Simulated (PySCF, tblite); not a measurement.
# C₇H₆BFO₂: Lewis adducts, NMR shifts, part 3 of 4

tblite 0.8.0 and PySCF 2.14.0. Atoms count from 0. Earlier steps stand in the parts before.

### 18 Lewis adducts: wB97X-D3(BJ)/ma-def2-SVP

This step combines the energies above: geometries from PBE0-D3(BJ)/ma-def2-SVP, zero-point and thermal terms from GFN2-xTB.

Job settings and geometry (Å):

```
{"job": {"kind": "la", "atoms": [1], "partners": ["H-", "F-", "Cl-"], "geom": {"xc": "PBE0", "basis": "ma-def2-SVP", "d3": "d3bj", "grid": 1}, "level": {"xc": "wB97X", "basis": "ma-def2-SVP", "d3": "d3bj"}}, "charge": 0, "multiplicity": 1}
O     -2.585876     1.931907    -0.299217
B     -1.859668     0.806869    -0.120419
O     -2.473882    -0.405955     0.063259
C     -1.525932    -1.442755     0.215049
C     -0.165299    -0.805624     0.120728
C      1.092858    -1.398779     0.203556
C      2.217159    -0.580689     0.081782
C      2.096883     0.799301    -0.116761
C      0.825873     1.350308    -0.193740
F      0.694960     2.673140    -0.384107
C     -0.317766     0.572573    -0.079986
H     -2.038559     2.713446    -0.414901
H     -1.680758    -1.941006     1.187538
H     -1.681806    -2.198838    -0.573707
H      1.206669    -2.474250     0.358433
H      3.215497    -1.020711     0.142092
H      2.975007     1.440027    -0.211062
```

Output (the driver's rows laid out field by field):

```text
Lewis adducts, wB97X-D3(BJ)/ma-def2-SVP // PBE0-D3(BJ)/ma-def2-SVP

row 1
  formula                 C7H7BFO2
  charge                  -1
  multiplicity            1
  smiles                  O[BH-]1OCc2cccc(F)c21
  kept                    yes
  pieces                  1
  point_group             C1
  partner                 H-
  start_atom              1
  bound_to                1 B 1.248
  nearest                 1 B 1.248
  parent_bonds_kept       yes
  electronic              200.2
  enthalpy                190.03
  free_energy             162.4
  partner_charge          -0.117

row 2
  formula                 C7H6BF2O2
  charge                  -1
  multiplicity            1
  smiles                  O[B-]1(F)OCc2cccc(F)c21
  kept                    yes
  pieces                  1
  point_group             C1
  partner                 F-
  start_atom              1
  bound_to                1 B 1.443
  nearest                 1 B 1.443
  parent_bonds_kept       yes
  electronic              229.38
  enthalpy                232.52
  free_energy             199.16
  partner_charge          -0.476

row 3
  formula                 C7H6BClFO2
  charge                  -1
  multiplicity            1
  smiles                  O[B-]1(Cl)OCc2cccc(F)c21
  kept                    yes
  pieces                  1
  point_group             C1
  partner                 Cl-
  start_atom              1
  bound_to                1 B 2.084
  nearest                 1 B 2.084
  parent_bonds_kept       yes
  electronic              66.06
  enthalpy                69.25
  free_energy             36.38
  partner_charge          -0.516
```

Run time: 24 min. Hardware: 1 thread of Arm Neoverse V1, shared host.

Some single points behind these values are not shown above.

Energy given off on binding (kJ/mol, gas phase, 298 K for the thermal columns):

```tsv
partner	nearest atom	electronic	enthalpy	free energy
H-	B1, 1.25 Å	200.2	190.0	162.4
F-	B1, 1.44 Å	229.4	232.5	199.2
Cl-	B1, 2.08 Å	66.1	69.2	36.4
```

### 19 NMR shifts: GIAO PBE0/pcSseg-1

Settings changed since step 18:

```diff
@@ -1,2 +1,2 @@
-{"job": {"kind": "la", "atoms": [1], "partners": ["H-", "F-", "Cl-"], "geom": {"xc": "PBE0", "basis": "ma-def2-SVP", "d3": "d3bj", "grid": 1}, "level": {"xc": "wB97X", "basis": "ma-def2-SVP", "d3": "d3bj"}}, "charge": 0, "multiplicity": 1}
+{"job": {"kind": "nmr", "xc": "PBE0", "basis": "pcSseg-1", "pop": false}, "charge": 0, "multiplicity": 1}
 O     -2.585876     1.931907    -0.299217
```

Method: GIAO PBE0/pcSseg-1 NMR shielding, non-relativistic, gas phase.

What it wrote:

```text
coarse grid: 15672 points
cycle   1  E = -544.7074394171  dE =  2.144e+00  |g| = 9.136e-01  |ddm| = 4.166e+00
cycle   2  E = -544.5514785232  dE =  1.560e-01  |g| = 1.319e+00  |ddm| = 1.902e+00
cycle   3  E = -544.8576034742  dE = -3.061e-01  |g| = 1.184e-01  |ddm| = 1.239e+00
cycle   4  E = -544.8602444196  dE = -2.641e-03  |g| = 5.444e-02  |ddm| = 1.645e-01
cycle   5  E = -544.8608918948  dE = -6.475e-04  |g| = 1.820e-02  |ddm| = 6.501e-02
cycle   6  E = -544.8609691315  dE = -7.724e-05  |g| = 4.606e-03  |ddm| = 2.101e-02
cycle   7  E = -544.8609742771  dE = -5.146e-06  |g| = 1.493e-03  |ddm| = 5.596e-03
final grid: 155920 points
cycle   8  E = -544.9498907090  dE = -4.483e-05  |g| = 1.174e-02  |ddm| = 4.792e-02
cycle   9  E = -544.9498573122  dE =  3.340e-05  |g| = 1.801e-02  |ddm| = 2.562e-02
cycle  10  E = -544.9499178928  dE = -6.058e-05  |g| = 1.295e-03  |ddm| = 1.606e-02
cycle  11  E = -544.9499182446  dE = -3.518e-07  |g| = 3.434e-04  |ddm| = 1.452e-03
cycle  12  E = -544.9499182650  dE = -2.043e-08  |g| = 1.717e-04  |ddm| = 4.161e-04
cycle  13  E = -544.9499182717  dE = -6.668e-09  |g| = 3.162e-05  |ddm| = 1.743e-04
cycle  14  E = -544.9499182719  dE = -1.958e-10  |g| = 1.559e-05  |ddm| = 4.395e-05
converged SCF energy = -544.9499182719

GIAO shielding tensors (ppm)
atom      isotropic    diamagn.    paramagn.     s11        s22        s33       span
  0 O      219.832     384.393    -164.561    107.153    257.523    294.819    187.666
  1 B       70.360     199.353    -128.994     53.512     75.673     81.894     28.383
  2 O      189.162     390.478    -201.316     33.647    263.326    270.514    236.867
  3 C      110.801     244.970    -134.169     81.017     99.802    151.583     70.566
  4 C       19.979     263.709    -243.730    -75.126    -10.142    145.205    220.331
  5 C       62.607     250.837    -188.229    -36.185     46.712    177.295    213.480
  6 C       45.021     256.415    -211.395    -61.194     26.344    169.912    231.106
  7 C       66.286     258.481    -192.195    -17.324     50.506    165.675    182.999
  8 C       11.973     250.965    -238.992    -73.317     31.350     77.885    151.202
  9 F      285.997     478.541    -192.545    192.884    290.827    374.279    181.395
 10 C       63.352     261.637    -198.284     -7.283     24.177    173.164    180.447
 11 H       26.620      31.737      -5.117     18.703     25.398     35.759     17.056
 12 H       26.209      27.929      -1.720     21.130     26.234     31.263     10.133
 13 H       26.208      27.940      -1.731     21.119     26.238     31.268     10.149
 14 H       24.083      31.674      -7.591     20.371     24.591     27.288      6.917
 15 H       23.720      29.601      -5.881     20.199     24.654     26.308      6.109
 16 H       24.180      29.814      -5.634     20.451     24.952     27.138      6.688
```

It took 36 s on 1 thread of Arm Neoverse V1, shared host; peak memory 1.2 GiB.

No reference compound was run at this level, so shieldings alone are listed. Atoms listed in one row are averaged.

```tsv
atoms	environment	σ (ppm)
C8	aromatic carbon bearing fluorine	12.0
C4	substituted aromatic carbon	20.0
C6	aromatic CH	45.0
C5	aromatic CH	62.6
C10	substituted aromatic carbon	63.4
C7	aromatic CH	66.3
C3	sp3 CH2 bonded to O, on an aromatic ring	110.8
H15	hydrogen on an aromatic CH	23.72
H14	hydrogen on an aromatic CH	24.08
H16	hydrogen on an aromatic CH	24.18
H12, H13	hydrogen on an sp3 CH2 bonded to O, on an aromatic ring	26.21
H11	hydrogen on an oxygen bonded to B	26.62
O2	oxygen bonded to C, B, in a 5-membered ring	189.2
O0	oxygen bonded to B, H	219.8
B1	boron bonded to C, 2 O, in a 5-membered ring	70.4
F9	aryl fluorine	286.0
```

Ring of atoms B1, O2, C3, C4, C10: NICS(0) -2.9, NICS(1) -3.2, NICS(1)zz -3.8 ppm (means of both faces).

Ring of atoms C4, C5, C6, C7, C8, C10: NICS(0) -10.2, NICS(1) -11.4, NICS(1)zz -27.7 ppm (means of both faces).

### 20 NMR shifts (C₇H₇BFO₂−): GIAO PBE0/pcSseg-1

Job settings and geometry (Å):

```
{"job": {"kind": "nmr", "xc": "PBE0", "basis": "pcSseg-1", "pop": false}, "charge": -1, "multiplicity": 1}
O     -2.660965     1.173771    -0.496693
B     -1.798646     0.912955     0.667692
O     -2.071571    -0.430716     1.307509
C     -1.210399    -1.409004     0.851959
C     -0.009061    -0.715714     0.251682
C      1.196682    -1.291024    -0.152679
C      2.192991    -0.466664    -0.681565
C      1.970796     0.907344    -0.803471
C      0.743236     1.430433    -0.396319
F      0.574406     2.765576    -0.541490
C     -0.272521     0.656768     0.141518
H     -3.525996     1.427018    -0.170893
H     -0.904083    -2.087957     1.677892
H     -1.676936    -2.063332     0.076031
H      1.367180    -2.368465    -0.053826
H      3.152196    -0.889049    -0.996517
H      2.734090     1.575014    -1.210876
H     -1.929125     1.791609     1.544538
```

Method: GIAO PBE0/pcSseg-1 NMR shielding, non-relativistic, gas phase.

What it wrote:

```text
coarse grid: 16288 points
cycle   1  E = -545.2274782554  dE =  1.899e+00  |g| = 1.062e+00  |ddm| = 4.198e+00
cycle   2  E = -544.9241702545  dE =  3.033e-01  |g| = 1.652e+00  |ddm| = 4.480e+00
cycle   3  E = -545.4562820693  dE = -5.321e-01  |g| = 1.594e-01  |ddm| = 3.311e+00
cycle   4  E = -545.4605974921  dE = -4.315e-03  |g| = 7.964e-02  |ddm| = 2.490e-01
cycle   5  E = -545.4618287563  dE = -1.231e-03  |g| = 2.796e-02  |ddm| = 1.047e-01
cycle   6  E = -545.4620132432  dE = -1.845e-04  |g| = 6.178e-03  |ddm| = 3.658e-02
cycle   7  E = -545.4620212008  dE = -7.958e-06  |g| = 2.316e-03  |ddm| = 8.269e-03
final grid: 161288 points
cycle   8  E = -545.5506588773  dE = -4.340e-05  |g| = 1.247e-02  |ddm| = 4.437e-02
cycle   9  E = -545.5506183215  dE =  4.056e-05  |g| = 1.924e-02  |ddm| = 3.270e-02
cycle  10  E = -545.5506887645  dE = -7.044e-05  |g| = 1.649e-03  |ddm| = 2.095e-02
cycle  11  E = -545.5506893903  dE = -6.258e-07  |g| = 4.320e-04  |ddm| = 1.847e-03
cycle  12  E = -545.5506894305  dE = -4.022e-08  |g| = 1.814e-04  |ddm| = 6.605e-04
cycle  13  E = -545.5506894385  dE = -8.064e-09  |g| = 3.166e-05  |ddm| = 2.369e-04
cycle  14  E = -545.5506894387  dE = -1.635e-10  |g| = 1.582e-05  |ddm| = 5.011e-05
converged SCF energy = -545.5506894387

GIAO shielding tensors (ppm)
atom      isotropic    diamagn.    paramagn.     s11        s22        s33       span
  0 O      270.357     382.789    -112.432    246.319    254.095    310.658     64.340
  1 B       97.887     184.736     -86.849     83.828     97.179    112.653     28.825
  2 O      266.158     395.278    -129.120    215.517    256.022    326.936    111.419
  3 C      108.296     241.865    -133.569     72.294     98.317    154.277     81.982
  4 C       19.191     262.374    -243.184    -75.743     -7.777    141.091    216.834
  5 C       67.731     251.237    -183.506    -30.364     61.983    171.575    201.939
  6 C       58.736     255.935    -197.199    -43.916     54.347    165.778    209.694
  7 C       71.737     257.250    -185.514    -11.589     66.912    159.888    171.477
  8 C       11.945     250.522    -238.577    -72.266     34.685     73.416    145.682
  9 F      287.451     478.534    -191.083    209.332    305.381    347.640    138.307
 10 C       30.006     255.902    -225.896    -51.456    -26.304    167.778    219.234
 11 H       32.003      29.633       2.370     24.244     27.608     44.157     19.912
 12 H       26.611      28.682      -2.071     21.430     26.669     31.733     10.303
 13 H       26.031      28.414      -2.384     21.007     25.924     31.161     10.154
 14 H       24.822      32.516      -7.693     21.323     25.246     27.898      6.576
 15 H       24.729      30.610      -5.881     21.263     26.113     26.811      5.547
 16 H       25.026      30.504      -5.478     21.549     25.896     27.635      6.086
 17 H       27.132      30.063      -2.930     24.831     26.502     30.064      5.233
```

Wall time 42 s (1 thread of Arm Neoverse V1, shared host); peak memory 1.3 GiB.

No reference compound was run at this level, so shieldings alone are listed.

```tsv
atoms	environment	σ (ppm)
C8	carbon bonded to 2 C, F	11.9
C4	carbon bonded to 3 C	19.2
C10	carbon bonded to 2 C, B	30.0
C6	carbon bonded to 2 C, H	58.7
C5	carbon bonded to 2 C, H	67.7
C7	carbon bonded to 2 C, H	71.7
C3	carbon bonded to C, O, 2 H	108.3
H15	hydrogen on a carbon bonded to 2 C	24.73
H14	hydrogen on a carbon bonded to 2 C	24.82
H16	hydrogen on a carbon bonded to 2 C	25.03
H13	hydrogen on a carbon bonded to C, O	26.03
H12	hydrogen on a carbon bonded to C, O	26.61
H17	hydrogen on a boron bonded to C, 2 O	27.13
H11	hydrogen on an oxygen bonded to B	32.00
O2	oxygen bonded to C, B	266.2
O0	oxygen bonded to B, H	270.4
B1	boron bonded to C, 2 O, H	97.9
F9	fluorine bonded to C	287.5
```

Ring of atoms B1, O2, C3, C4, C10: NICS(0) -1.4, NICS(1) -1.9, NICS(1)zz -0.9 ppm (means of both faces).

Ring of atoms C4, C5, C6, C7, C8, C10: NICS(0) -10.3, NICS(1) -11.5, NICS(1)zz -27.4 ppm (means of both faces).

### 21 NMR shifts (C₇H₆BF₂O₂−): GIAO PBE0/pcSseg-1

Job settings and geometry (Å):

```
{"job": {"kind": "nmr", "xc": "PBE0", "basis": "pcSseg-1", "pop": false}, "charge": -1, "multiplicity": 1}
O     -2.341603     1.837252    -0.886745
B     -1.880444     0.919635     0.123317
O     -2.410385    -0.464761    -0.063205
C     -1.445012    -1.442521     0.059480
C     -0.095197    -0.763770     0.078161
C      1.161840    -1.371080     0.089745
C      2.298808    -0.561228     0.111852
C      2.166200     0.830057     0.126800
C      0.887775     1.387978     0.119900
F      0.811910     2.735848     0.146041
C     -0.269430     0.624797     0.092572
H     -3.259995     2.043746    -0.697071
H     -1.571478    -2.040943     0.992045
H     -1.500370    -2.170937    -0.779681
H      1.259663    -2.461747     0.078030
H      3.297445    -1.008635     0.116060
H      3.040528     1.485228     0.144215
F     -2.292050     1.387100     1.424871
```

With the program's defaults for keys left out, this is: GIAO PBE0/pcSseg-1 NMR shielding, non-relativistic, gas phase.

What it wrote:

```text
coarse grid: 16752 points
cycle   1  E = -644.4368395107  dE =  2.049e+00  |g| = 1.128e+00  |ddm| = 4.270e+00
cycle   2  E = -644.2178666328  dE =  2.190e-01  |g| = 1.606e+00  |ddm| = 3.324e+00
cycle   3  E = -644.6772050226  dE = -4.593e-01  |g| = 1.469e-01  |ddm| = 2.262e+00
cycle   4  E = -644.6807599401  dE = -3.555e-03  |g| = 7.308e-02  |ddm| = 2.158e-01
cycle   5  E = -644.6817069503  dE = -9.470e-04  |g| = 2.012e-02  |ddm| = 8.629e-02
cycle   6  E = -644.6817909194  dE = -8.397e-05  |g| = 5.476e-03  |ddm| = 2.469e-02
cycle   7  E = -644.6817970948  dE = -6.175e-06  |g| = 2.282e-03  |ddm| = 7.415e-03
final grid: 167520 points
cycle   8  E = -644.7780983419  dE = -5.516e-05  |g| = 1.248e-02  |ddm| = 5.374e-02
cycle   9  E = -644.7780570157  dE =  4.133e-05  |g| = 1.927e-02  |ddm| = 3.026e-02
cycle  10  E = -644.7781284360  dE = -7.142e-05  |g| = 1.601e-03  |ddm| = 1.938e-02
cycle  11  E = -644.7781290269  dE = -5.909e-07  |g| = 4.630e-04  |ddm| = 1.739e-03
cycle  12  E = -644.7781290743  dE = -4.734e-08  |g| = 1.874e-04  |ddm| = 6.673e-04
cycle  13  E = -644.7781290828  dE = -8.504e-09  |g| = 3.317e-05  |ddm| = 2.246e-04
cycle  14  E = -644.7781290830  dE = -1.796e-10  |g| = 1.395e-05  |ddm| = 4.174e-05
converged SCF energy = -644.7781290830

GIAO shielding tensors (ppm)
atom      isotropic    diamagn.    paramagn.     s11        s22        s33       span
  0 O      271.254     382.469    -111.215    239.838    268.650    305.273     65.435
  1 B       94.185     188.290     -94.105     82.754     91.444    108.357     25.602
  2 O      262.039     395.722    -133.683    201.108    247.076    337.932    136.824
  3 C      111.443     241.862    -130.419     82.896     96.953    154.481     71.585
  4 C       19.560     263.767    -244.207    -77.257     -5.731    141.668    218.925
  5 C       67.083     251.479    -184.395    -31.262     61.400    171.111    202.373
  6 C       57.682     256.213    -198.531    -45.751     52.574    166.224    211.975
  7 C       71.180     257.777    -186.597    -12.105     65.682    159.962    172.067
  8 C       11.964     250.266    -238.301    -72.780     33.965     74.707    147.487
  9 F      285.640     478.276    -192.636    202.911    299.755    354.253    151.342
 10 C       36.699     259.898    -223.200    -39.857    -24.741    174.695    214.552
 11 H       31.601      29.089       2.513     24.419     27.242     43.144     18.725
 12 H       26.467      28.483      -2.016     21.301     26.268     31.833     10.532
 13 H       26.596      28.778      -2.181     21.296     26.455     32.038     10.743
 14 H       24.880      32.698      -7.818     21.472     25.237     27.932      6.461
 15 H       24.667      30.689      -6.022     21.197     26.053     26.752      5.554
 16 H       24.986      30.630      -5.644     21.448     25.855     27.655      6.207
 17 F      319.662     471.867    -152.205    287.464    319.089    352.432     64.968
```

It took 48 s on 1 thread of Arm Neoverse V1, shared host; peak memory 1.2 GiB.

No reference compound was run at this level, so shieldings alone are listed.

```tsv
atoms	environment	σ (ppm)
C8	carbon bonded to 2 C, F	12.0
C4	carbon bonded to 3 C	19.6
C10	carbon bonded to 2 C, B	36.7
C6	carbon bonded to 2 C, H	57.7
C5	carbon bonded to 2 C, H	67.1
C7	carbon bonded to 2 C, H	71.2
C3	carbon bonded to C, O, 2 H	111.4
H15	hydrogen on a carbon bonded to 2 C	24.67
H14	hydrogen on a carbon bonded to 2 C	24.88
H16	hydrogen on a carbon bonded to 2 C	24.99
H12	hydrogen on a carbon bonded to C, O	26.47
H13	hydrogen on a carbon bonded to C, O	26.60
H11	hydrogen on an oxygen bonded to B	31.60
O2	oxygen bonded to C, B	262.0
O0	oxygen bonded to B, H	271.3
B1	boron bonded to C, F, 2 O	94.2
F9	fluorine bonded to C	285.6
F17	fluorine bonded to B	319.7
```

Ring of atoms B1, O2, C3, C4, C10: NICS(0) -2.1, NICS(1) -2.2, NICS(1)zz -1.1 ppm (means of both faces).

Ring of atoms C4, C5, C6, C7, C8, C10: NICS(0) -10.4, NICS(1) -11.5, NICS(1)zz -27.6 ppm (means of both faces).

### 22 Spectra of the species

Job settings and geometry (Å):

```
{"job": {"kind": "la", "atoms": [1], "partners": ["H-", "F-", "Cl-"], "geom": {"xc": "PBE0", "basis": "ma-def2-SVP", "d3": "d3bj", "grid": 1}, "level": {"xc": "wB97X", "basis": "ma-def2-SVP", "d3": "d3bj"}, "spectra": true}, "charge": 0, "multiplicity": 1}
O     -2.585876     1.931907    -0.299217
B     -1.859668     0.806869    -0.120419
O     -2.473882    -0.405955     0.063259
C     -1.525932    -1.442755     0.215049
C     -0.165299    -0.805624     0.120728
C      1.092858    -1.398779     0.203556
C      2.217159    -0.580689     0.081782
C      2.096883     0.799301    -0.116761
C      0.825873     1.350308    -0.193740
F      0.694960     2.673140    -0.384107
C     -0.317766     0.572573    -0.079986
H     -2.038559     2.713446    -0.414901
H     -1.680758    -1.941006     1.187538
H     -1.681806    -2.198838    -0.573707
H      1.206669    -2.474250     0.358433
H      3.215497    -1.020711     0.142092
H      2.975007     1.440027    -0.211062
```

What it wrote:

```text
nmr OB1OCc2cccc(F)c21 +0: GIAO PBE0/pcSseg-1 NMR shielding, non-relativistic, gas phase
nmr O[BH-]1OCc2cccc(F)c21 -1: GIAO PBE0/pcSseg-1 NMR shielding, non-relativistic, gas phase
nmr O[B-]1(F)OCc2cccc(F)c21 -1: GIAO PBE0/pcSseg-1 NMR shielding, non-relativistic, gas phase
```

Run time: 2.1 min. Hardware: 1 thread of Arm Neoverse V1, shared host; peak memory 1.2 GiB.

This step only lists the spectra that were run on the species above.

### 23 Single point (C₇H₆BFO₂): LDA/ma-def2-SVP

Geometry: PBE0-D3(BJ)/ma-def2-SVP.

Settings changed since step 22:

```diff
@@ -1,2 +1,2 @@
-{"job": {"kind": "la", "atoms": [1], "partners": ["H-", "F-", "Cl-"], "geom": {"xc": "PBE0", "basis": "ma-def2-SVP", "d3": "d3bj", "grid": 1}, "level": {"xc": "wB97X", "basis": "ma-def2-SVP", "d3": "d3bj"}, "spectra": true}, "charge": 0, "multiplicity": 1}
+{"job": {"kind": "sp", "xc": "LDA", "basis": "ma-def2-SVP", "grid": 2}, "charge": 0, "multiplicity": 1}
 O     -2.585876     1.931907    -0.299217
```

What it wrote:

```text
coarse grid: 15672 points
cycle   1  E = -540.5086324124  dE =  1.680e+00  |g| = 9.773e-01  |ddm| = 2.032e+01
cycle   2  E = -539.8939223827  dE =  6.147e-01  |g| = 1.993e+00  |ddm| = 7.990e+00
cycle   3  E = -540.6916980434  dE = -7.978e-01  |g| = 2.565e-01  |ddm| = 5.575e+00
cycle   4  E = -540.7059072165  dE = -1.421e-02  |g| = 9.483e-02  |ddm| = 1.932e+00
cycle   5  E = -540.7073533971  dE = -1.446e-03  |g| = 5.441e-02  |ddm| = 9.441e-01
cycle   6  E = -540.7080917043  dE = -7.383e-04  |g| = 1.306e-02  |ddm| = 1.677e-01
cycle   7  E = -540.7081315734  dE = -3.987e-05  |g| = 5.485e-03  |ddm| = 1.041e-01
cycle   8  E = -540.7081384408  dE = -6.867e-06  |g| = 1.356e-03  |ddm| = 1.967e-02
final grid: 155920 points
cycle   9  E = -540.8258974501  dE = -7.784e-05  |g| = 6.037e-03  |ddm| = 6.178e-01
cycle  10  E = -540.8258758558  dE =  2.159e-05  |g| = 1.175e-02  |ddm| = 6.588e-02
cycle  11  E = -540.8259049502  dE = -2.909e-05  |g| = 1.824e-03  |ddm| = 4.894e-02
cycle  12  E = -540.8259056984  dE = -7.482e-07  |g| = 5.891e-04  |ddm| = 9.028e-03
cycle  13  E = -540.8259057732  dE = -7.482e-08  |g| = 3.030e-04  |ddm| = 3.083e-03
cycle  14  E = -540.8259057953  dE = -2.216e-08  |g| = 4.520e-05  |ddm| = 1.732e-03
cycle  15  E = -540.8259057956  dE = -2.753e-10  |g| = 3.171e-05  |ddm| = 3.175e-04
converged SCF energy = -540.8259057956
```

Wall time 36 s (1 thread of Arm Neoverse V1, shared host).

(Part 3 of 4 ends here.)
